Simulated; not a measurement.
**MgSiN₂ (Pna2₁, No. 33)**

Level of theory: LDA (plane waves, PAW).

Settings: plane-wave cutoff 520 eV, 6×6×8 k mesh (along the axes of the cell as run), Fermi–Dirac smearing 0.01 eV, scalar-relativistic PAW data made under PBE.

Cell: measured lattice: a = 5.2708 Å, b = 6.4692 Å, c = 4.9840 Å, α = β = γ = 90.00°.

```yaml
band_gap: 4.13 eV (indirect)
smallest_direct_gap_on_the_k_points_sampled: 4.57 eV
```

Note: cell and atoms aren't relaxed at this level (largest force component 0.15 eV/Å, pressure -4.2 GPa).

The computed numbers hold no vibrational or temperature effects.

The program is an electronic-structure code.
